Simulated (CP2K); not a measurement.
**MP2/x2c-SVPall (ngrids 4) run of Al2H3Cl (SMILES [AlH2][AlH][Cl])**

Aim: the vertical ionisation energy of Al2H3Cl at MP2/x2c-SVPall (ngrids 4), from 2 runs. 

The results are computed with CP2K 2026.2.

2 further runs of the same task are left out: 2 set aside as unsound or not needed.

## 1. The structure to begin with

Al2H3Cl has 6 atoms, charge 0, and is taken as a singlet. SMILES: `[AlH2][AlH][Cl]`. The shape comes from GFN2-xTB, which is rough for such elements, and wasn't checked as a minimum.

Bond lengths: Al1–Al2 2.496 Å, Al2–Cl3 2.026 Å, Al1–H4 1.580 Å, Al1–H5 1.591 Å, Al2–H6 1.619 Å. Angles: Al1–Al2–Cl3 157.4°, Al1–Al2–H6 84.9°, Cl3–Al2–H6 117.8°, Al2–Al1–H4 95.6°, Al2–Al1–H5 143.8°, H4–Al1–H5 120.6°.

## 2. The energy at MP2/x2c-SVPall (ngrids 4)

qs.inp

```
&GLOBAL
   PROJECT_NAME qs
   RUN_TYPE ENERGY
   PRINT_LEVEL MEDIUM
&END GLOBAL

&FORCE_EVAL
   METHOD QS
   &DFT
      BASIS_SET_FILE_NAME ./x2c_svpall.basis
      POTENTIAL_FILE_NAME POTENTIAL
      &QS
         METHOD GAPW
         EPS_DEFAULT 1.0E-10
      &END QS
      &MGRID
         CUTOFF 250
         REL_CUTOFF 40
         NGRIDS 4
      &END MGRID
      &POISSON
         PERIODIC NONE
         POISSON_SOLVER MULTIPOLE
      &END POISSON
      &SCF
         SCF_GUESS ATOMIC
         EPS_SCF 5.0E-07
         MAX_SCF 100
         ADDED_MOS 3
         &DIAGONALIZATION
            ALGORITHM STANDARD
         &END DIAGONALIZATION
         &MIXING
            METHOD DIRECT_P_MIXING
            ALPHA 0.4
         &END MIXING
      &END SCF
      &XC
         &XC_FUNCTIONAL NONE
         &END XC_FUNCTIONAL
         &HF
            FRACTION 1
            &SCREENING
               EPS_SCHWARZ 1.0E-09
            &END SCREENING
            &MEMORY
               MAX_MEMORY 1050
            &END MEMORY
         &END HF
         &WF_CORRELATION
            &MP2
               METHOD DIRECT_CANONICAL
            &END MP2
            MEMORY 900
         &END WF_CORRELATION
      &END XC
      &PRINT
         &MOMENTS
            PERIODIC F
            REFERENCE COM
            MAX_MOMENT 1
         &END MOMENTS
         &MO ON
            ENERGIES T
            OCCUPATION_NUMBERS T
            NDIGITS 6
            &EACH
               QS_SCF 0
            &END EACH
            ADD_LAST NUMERIC
         &END MO
         &HIRSHFELD OFF
         &END HIRSHFELD
      &END PRINT
   &END DFT
   &SUBSYS
      &CELL
         ABC 10.7 9.9 11.2
         PERIODIC NONE
      &END CELL
      &COORD
         SCALED T
         Al   0.42116495   0.53898586   0.37157188
         Al   0.57267897   0.50345354   0.53809866
         Cl   0.67277150   0.54960808   0.68616116
         H    0.43872944   0.39434545   0.31437366
         H    0.32722850   0.64511111   0.31383884
         H    0.59146308   0.35488889   0.48042634
      &END COORD
      &KIND Al
         BASIS_SET x2c-SVPall
         POTENTIAL ALL
      &END KIND
      &KIND Cl
         BASIS_SET x2c-SVPall
         POTENTIAL ALL
      &END KIND
      &KIND H
         BASIS_SET x2c-SVPall
         POTENTIAL ALL
      &END KIND
   &END SUBSYS
&END FORCE_EVAL
```

The run is started by

```bash
$ OMP_NUM_THREADS=1 cp2k.psmp -i qs.inp -o qs.out
```

What it wrote, shortened:

```text
CP2K| version string:                                       CP2K version 2026.2
[...]
 GLOBAL| Method name                                                        CP2K
[...]
 GLOBAL| Run type                                                         ENERGY
[...]
 DFT| Spin restricted Kohn-Sham (RKS) calculation                            RKS
 DFT| Multiplicity                                                             1
[...]
 DFT| Charge                                                                   0
[...]
 QS| Method:                                                                GAPW
[...]
 QS| Density cutoff [a.u.]:                                                125.0
[...]
 QS| Relative density cutoff [a.u.]:                                        20.0
[...]
                             - Atoms:                                          6
[...]
                             - Spherical basis functions:                     69
[...]
 Number of electrons:                                                         46
[...]
     1 P_Mix/Diag. 0.40E+00    8.3     0.52342929      -944.6482096132 -9.45E+02
[...]
    15 DIIS/Diag.  0.14E-06    0.5     0.00000010      -944.5281270588 -1.48E-12
  *** SCF run converged in    15 steps ***
[...]
  Overlap energy of the core charge distribution:               0.00000003078027
  Self energy of the core charge distribution:               -414.95838076125256
  Core Hamiltonian energy:                                   -530.03428957888150
  Hartree energy:                                             117.32412810107380
  Exchange-correlation energy:                                  0.00000000000000
  Hartree-Fock Exchange energy:                               -65.22345956095872
[...]
                     Mulliken Population Analysis
 #  Atom  Element  Kind  Atomic population                           Net charge
       1     Al       1         12.420914                              0.579086
       2     Al       1         12.504047                              0.495953
       3     Cl       2         17.356035                             -0.356035
       4     H        3          1.221650                             -0.221650
       5     H        3          1.236468                             -0.236468
       6     H        3          1.260886                             -0.260886
 # Total charge                             46.000000                 -0.000000
[...]
  Dipole moment [Debye]
    X= -0.7227496E+00 Y=  0.1241215E+01 Z= -0.1798377E+00  Total=      1.4475229
[...]
 ENERGY| Total FORCE_EVAL ( QS ) energy [hartree]           -944.812075255180389
[...]
```

It took 29 s on 1 thread of Intel Xeon at 2.70GHz, shared host; peak memory 0.56 GiB.

## 3. The doublet cation

run.inp

```
&GLOBAL
  PROJECT run
  RUN_TYPE ENERGY
  PRINT_LEVEL MEDIUM
&END
&FORCE_EVAL
  METHOD QS
  &DFT
    BASIS_SET_FILE_NAME ./x2c_svpall.basis
    POTENTIAL_FILE_NAME POTENTIAL
    CHARGE 1
    MULTIPLICITY 2
    UKS T
    &QS
      METHOD GAPW
      EPS_DEFAULT 1.0E-10
    &END
    &MGRID
      CUTOFF 250
      REL_CUTOFF 40
      NGRIDS 4
    &END
    &POISSON
      PERIODIC NONE
      POISSON_SOLVER MULTIPOLE
    &END
    &SCF
      SCF_GUESS ATOMIC
      EPS_SCF 5.0E-07
      MAX_SCF 40
      &OT
        MINIMIZER DIIS
        PRECONDITIONER FULL_ALL
      &END
      &OUTER_SCF
        EPS_SCF 5.0E-07
        MAX_SCF 5
      &END
    &END
    &XC
      &XC_FUNCTIONAL NONE
      &END
      &HF
        FRACTION 1
        &SCREENING
          EPS_SCHWARZ 1.0E-09
        &END
        &MEMORY
          MAX_MEMORY 1050
        &END
      &END
      &WF_CORRELATION
        &MP2
          METHOD DIRECT_CANONICAL
        &END
        MEMORY 900
      &END
    &END
    &PRINT
      &MOMENTS
        PERIODIC F
        REFERENCE COM
        MAX_MOMENT 1
      &END
      &MO_CUBES
        NLUMO 3
        NHOMO -1
        WRITE_CUBE F
      &END
      &HIRSHFELD OFF
      &END
    &END
  &END
  &SUBSYS
    &CELL
      ABC 10.7 9.9 11.2
      PERIODIC NONE
    &END
    &COORD
      SCALED T
      Al   0.42116495   0.53898586   0.37157188
      Al   0.57267897   0.50345354   0.53809866
      Cl   0.67277150   0.54960808   0.68616116
      H    0.43872944   0.39434545   0.31437366
      H    0.32722850   0.64511111   0.31383884
      H    0.59146308   0.35488889   0.48042634
    &END
    &KIND Al
      BASIS_SET x2c-SVPall
      POTENTIAL ALL
    &END
    &KIND Cl
      BASIS_SET x2c-SVPall
      POTENTIAL ALL
    &END
    &KIND H
      BASIS_SET x2c-SVPall
      POTENTIAL ALL
    &END
  &END
&END
```

The run is started by

```bash
$ OMP_NUM_THREADS=1 cp2k.psmp run.inp > run.out
```

What it wrote, shortened:

```text
CP2K| version string:                                       CP2K version 2026.2
[...]
 GLOBAL| Method name                                                        CP2K
[...]
 GLOBAL| Run type                                                         ENERGY
[...]
 DFT| Spin unrestricted (spin-polarized) Kohn-Sham calculation               UKS
 DFT| Multiplicity                                                             2
[...]
 DFT| Charge                                                                   1
[...]
 QS| Method:                                                                GAPW
[...]
 QS| Density cutoff [a.u.]:                                                125.0
[...]
 QS| Relative density cutoff [a.u.]:                                        20.0
[...]
                             - Atoms:                                          6
[...]
                             - Spherical basis functions:                     69
[...]
 Number of electrons:                                                         23
[...]
     1 OT DIIS     0.15E+00    9.3     0.16837438      -921.6573043669 -9.22E+02
[...]
    20 OT DIIS     0.15E+00    0.8     0.00000046      -944.2267460645 -2.22E-11
  *** SCF run converged in    20 steps ***
[...]
  Overlap energy of the core charge distribution:               0.00000003078027
  Self energy of the core charge distribution:               -414.95838076125256
  Core Hamiltonian energy:                                   -530.28783370451652
  Hartree energy:                                             117.65099712287832
  Exchange-correlation energy:                                  0.00000000000000
  Hartree-Fock Exchange energy:                               -64.96033857212402
[...]
  Dipole moment [Debye]
    X= -0.3278944E+01 Y=  0.3713668E+00 Z= -0.3988953E+01  Total=      5.1769811
[...]
 WARNING : did not converge in ot_eigensolver
 number of iterations          299  exceeded maximum
 current gradient / target gradient   2.3951590690243814E-005  /    1.0000000000000001E-005
[...]
 WARNING : did not converge in ot_eigensolver
 number of iterations          299  exceeded maximum
 current gradient / target gradient   1.1621158575134817E-004  /    1.0000000000000001E-005
[...]
 HOMO - LUMO gap [eV] :    8.766156
[...]
 ENERGY| Total FORCE_EVAL ( QS ) energy [hartree]           -944.494889547614775
[...]
```

Run time: 98 s. Hardware: 1 thread of Intel Xeon at 2.70GHz, shared host; peak memory 0.59 GiB.

## 4. Summary of results

Level: MP2/x2c-SVPall (ngrids 4).

```
                                                                  quantity          value
                                             singlet Al2H3Cl: total energy  -944.81208 Eh
  singlet Al2H3Cl: dipole moment (of the density that the program reports)         1.45 D
                      singlet Al2H3Cl: HOMO energy (Hartree–Fock orbitals)       -9.04 eV
                      singlet Al2H3Cl: LUMO energy (Hartree–Fock orbitals)       -0.16 eV
                    singlet Al2H3Cl: HOMO–LUMO gap (Hartree–Fock orbitals)        8.87 eV
                                       singlet Al2H3Cl: correlation energy     -283.9 mEh
                                              doublet cation: total energy  -944.49489 Eh
doublet cation: HOMO energy (Hartree–Fock orbitals) (highest over α and β)      -16.18 eV
 doublet cation: LUMO energy (Hartree–Fock orbitals) (lowest over α and β)       -7.42 eV
                                        doublet cation: correlation energy     -268.1 mEh
                         doublet cation: ⟨S²⟩ of the reference determinant          0.783
                        vertical ionisation energy (to the doublet cation)       8.631 eV
```

In words: Removing an electron at fixed nuclei costs 8.63 eV (833 kJ/mol). The basis (singlet Al2H3Cl) was made for a relativistic Hamiltonian, but the run is non-relativistic. The basis (doublet cation) was made for a relativistic Hamiltonian, but the run is non-relativistic.
